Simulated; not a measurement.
Input (PBE0/6-31G*):

Input:
```yaml
crystal:
  periodic: [false, false, false]
  atoms:
    - {symbol: O, position_ang: [0.04506196, -0.76326742, -0.00033480]}
    - {symbol: C, position_ang: [0.02554004, 0.62401008, 0.00008452]}
    - {symbol: C, position_ang: [1.39881450, -1.38514142, -0.00460205]}
    - {symbol: C, position_ang: [-1.41891819, 1.12299125, 0.00459498]}
    - {symbol: H, position_ang: [0.56425370, 1.02806812, 0.88086636]}
    - {symbol: H, position_ang: [0.55890179, 1.02852619, -0.88373893]}
    - {symbol: H, position_ang: [1.91752030, -0.92164996, -0.88283989]}
    - {symbol: H, position_ang: [1.92283869, -0.92210516, 0.87071378]}
    - {symbol: H, position_ang: [-1.94842248, 0.75240963, -0.87706723]}
    - {symbol: H, position_ang: [-1.94306535, 0.75195111, 0.88926030]}
    - {symbol: H, position_ang: [-1.46514037, 2.21777999, 0.00501936]}
basis:
  gaussian:
    orbitals: 6-31G*
hamiltonian:
  xc: {name: PBE0}
total_charge: -1
```

End of the output:

```
WARN dft: RAYON_NUM_THREADS=4 ignored (pool sized by the plan → 4); use --threads N
Functional definition: PBE0
integrals: 0.03 GiB planned
784 factors; integrals over basis functions are off by at most 1.6e-3 eV
mean field: 0.23 GiB planned
mean field evaluation 1: about -5259.9721 eV, gradient 3.2e1 eV
mean field evaluation 2: about -5259.6765 eV, gradient 3.3e1 eV
mean field evaluation 4: about -5262.4952 eV, gradient 1.5e0 eV
mean field evaluation 8: about -5262.7995 eV, gradient 4.0e-1 eV
mean field evaluation 16: about -5262.7999 eV, gradient 7.3e-5 eV
mean field -5262.79985630 eV, -193.4043274652 hartree, gradient 7.3e-5 eV, S^2 0.000000; 0 other end points of the search recorded, 0 dependent functions left out
reference -5262.79987524 eV, -193.4043281612 hartree; 17, 17 occupied and 57, 57 virtual orbitals, 784 factors
Total energy: -5262.79987524 eV, -193.4043281612 hartree
```
